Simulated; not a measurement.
Reaction: CH2O2 (SMILES O=CO) → CH2O2 (parent SMILES O=CO, triplet)
Each species at its own B3LYP-D3(BJ)/def2-TZVP minimum, one conformer.

Total energies in hartree. Open shells are spin-unrestricted; no spin-orbit coupling. Cores are frozen in correlated methods. No relativity. The spin of CH2O2 (parent SMILES O=CO, triplet) was assumed, and the state is the lowest solution found for it.

```csv
species,HF/cc-pVTZ,CCSD(T)/cc-pVTZ,HF/cc-pVQZ,CCSD(T)/cc-pVQZ,CCSD(T)/cc-pVDZ,CCSDT(Q)/cc-pVDZ
1: CH2O2 (SMILES C(O)=O),-188.84121,-189.50180,-188.85603,-189.56158,-189.30834,-189.31046
"2: CH2O2 (parent SMILES C(O)=O, triplet)",-188.72491,-189.33657,-188.73982,-189.39494,-189.14543,-189.14754
```

Work out the adiabatic triplet-singlet gap (0 K, harmonic B3LYP-D3(BJ) zero-point energies) in kcal/mol: take Hartree-Fock from cc-pVQZ, extrapolate the CCSD(T) correlation energy as X^-3 (X = 3, 4), and add CCSDT(Q) - CCSD(T) in cc-pVDZ. The further terms named in the bracket sum to -0.00482 hartree. 1 hartree = 627.51 kcal/mol.


Species 1: correlation (64·(-0.70555) - 27·(-0.66059))/37 = -0.73836; step -0.00212; E1 = -188.85603 + (-0.73836) + (-0.00212) = -189.59651
Species 2: correlation (64·(-0.65512) - 27·(-0.61166))/37 = -0.68683; step -0.00211; E2 = -188.73982 + (-0.68683) + (-0.00211) = -189.42876
-1·E1 +1·E2 -0.00482 = 0.16293 hartree = 102.2 kcal/mol.
